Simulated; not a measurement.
**Molecular dynamics of C₅H₉N**

The input (input.yaml):

```yaml
crystal:
  periodic: [false, false, false]
  atoms:
    - { symbol: C, position_ang: [-1.777227, -1.45537, 1.127488] }
    - { symbol: C, position_ang: [-0.961789, -0.968885, 0.390578] }
    - { symbol: "N", position_ang: [-0.083038, -0.386321, -0.529773] }
    - { symbol: C, position_ang: [0.853943, -1.383089, -1.143351] }
    - { symbol: C, position_ang: [0.652149, 0.812031, 0.012893] }
    - { symbol: C, position_ang: [-0.333264, 1.897434, 0.486372] }
    - { symbol: H, position_ang: [-2.506525, -1.890371, 1.785929] }
    - { symbol: H, position_ang: [0.265034, -2.223843, -1.538787] }
    - { symbol: H, position_ang: [1.598818, -1.772121, -0.423825] }
    - { symbol: H, position_ang: [1.385243, -0.892034, -1.973545] }
    - { symbol: H, position_ang: [1.272944, 1.19504, -0.815499] }
    - { symbol: H, position_ang: [1.332111, 0.524856, 0.840607] }
    - { symbol: H, position_ang: [-0.979753, 2.212001, -0.341828] }
    - { symbol: H, position_ang: [-0.963895, 1.51164, 1.296943] }
    - { symbol: H, position_ang: [0.223448, 2.768331, 0.854901] }
basis:
  gaussian: { orbitals: STO-3G }
hamiltonian:
  xc: pbe0
  dispersion: d4
md:
  timestep: 0.5
  n_steps: 243
  ensemble: nvt_nose_hoover
  temperature: 700.0
  initial_velocities: maxwell_boltzmann
  seed: 363234
scf:
  lower_state_search: "off"
```

Launched with:

```bash
$ dft run input.yaml --threads 1 --pin off --max-ram 2048MiB --backend cpu --events-out ev --progress --plain --runs-dir out
```

It starts from a relaxed structure.

Output, in part (step lines, the closing report, with atoms numbered from 0):

```
md step     0: t =     0.00 fs  T =   700.0 K  F+E_penalty+E_count = -6728.28224039 eV  E_kin = 1.176266 eV  conserved = -6727.10597440 eV  (14 SCF iters)
[... lines left out ...]
Total energy: -6727.40145328 eV, -247.2274434116 hartree
Atom 0 at    -1.857260    -1.475139     0.979731 Å, force    -1.375238    -1.215028     1.380213 eV/Å
Atom 1 at    -0.982993    -1.010401     0.301383 Å, force    -0.554200     0.677885     0.578007 eV/Å
Atom 2 at    -0.086715    -0.382564    -0.551006 Å, force    -1.203641     1.835511     0.488744 eV/Å
Atom 3 at     0.838048    -1.362286    -1.078346 Å, force     1.196100    -1.913589     0.279773 eV/Å
Atom 4 at     0.702753     0.799447     0.046902 Å, force     0.661066    -0.848598     0.368546 eV/Å
Atom 5 at    -0.278578     1.937730     0.587732 Å, force     0.718863    -0.480074     0.874428 eV/Å
Atom 6 at    -2.591546    -1.987397     1.654436 Å, force     1.193003     0.919591    -1.176917 eV/Å
Atom 7 at     0.349371    -2.360048    -1.323481 Å, force     0.448799     1.565158    -0.151458 eV/Å
Atom 8 at     1.557724    -1.549955    -0.259464 Å, force     0.583462    -0.506578    -0.407432 eV/Å
Atom 9 at     1.353575    -0.866312    -1.900665 Å, force     0.375079    -0.479774    -0.717717 eV/Å
Atom 10 at     1.386157     1.144295    -0.797632 Å, force    -1.206997     0.091342     0.735524 eV/Å
Atom 11 at     1.486540     0.346366     0.803552 Å, force    -1.897283     1.254281    -0.763065 eV/Å
Atom 12 at    -0.547509     1.918137     1.656081 Å, force     1.045872    -0.579299     0.196274 eV/Å
Atom 13 at     0.099228     2.934383     0.396772 Å, force     0.716179     0.418143    -0.174238 eV/Å
Atom 14 at    -1.273935     1.953983     0.186201 Å, force    -0.701064    -0.738972    -1.510684 eV/Å
Dipole moment:     0.297403     0.062887     0.070014 e Å
```

The steps, from the saved trajectory:

```csv
time (fs),T (K),potential energy less start (eV),conserved less start (meV/atom)
0.0,700,0.000,0.00
4.0,315,0.651,0.28
8.0,317,0.650,0.39
12.0,395,0.523,0.43
16.0,285,0.711,0.47
20.0,458,0.422,0.24
24.0,276,0.733,0.32
28.0,404,0.521,0.27
32.0,372,0.586,0.38
36.0,226,0.839,0.44
40.0,419,0.520,0.29
44.0,292,0.744,0.33
48.0,397,0.576,0.19
52.0,402,0.583,0.29
56.0,242,0.865,0.49
60.0,357,0.686,0.43
64.0,294,0.807,0.45
68.0,418,0.612,0.26
72.0,422,0.623,0.28
76.0,348,0.768,0.38
80.0,478,0.569,0.29
84.0,442,0.651,0.32
88.0,508,0.563,0.29
92.0,364,0.829,0.43
96.0,438,0.722,0.46
100.0,622,0.440,0.39
104.0,391,0.853,0.50
108.0,514,0.661,0.36
112.0,536,0.646,0.36
116.0,523,0.686,0.26
120.0,465,0.802,0.29
```

The run went to its last step. The conserved energy stayed within 0.56 meV per atom of its start (net change 0.42 meV per atom), so the integration is sound. The mean temperature of the second half is 36 % below the set value. A run of 0.12 ps of so small a system gives no equilibrium averages. Limits of this set-up: minimal basis.

The same pairs are bonded in the first frame and the last. Pairs count as bonded within 1.25 times the sum of covalent radii (0.12 Å more for H–H).

Last frame:

```xyz
15
Properties=species:S:1:pos:R:3
C -1.857 -1.475 0.980
C -0.983 -1.010 0.301
N -0.087 -0.383 -0.551
C 0.838 -1.362 -1.078
C 0.703 0.799 0.047
C -0.279 1.938 0.588
H -2.591 -1.987 1.654
H 0.349 -2.360 -1.323
H 1.558 -1.550 -0.260
H 1.354 -0.866 -1.901
H 1.386 1.144 -0.798
H 1.486 0.346 0.804
H -0.547 1.918 1.656
H 0.099 2.934 0.397
H -1.274 1.954 0.186
```

Run time: 11 min on 1 thread of Intel(R) Xeon(R) Platinum 8259CL CPU @ 2.50GHz (Skylake/Cascade Lake), on a shared host, peak memory 0.12 GiB.
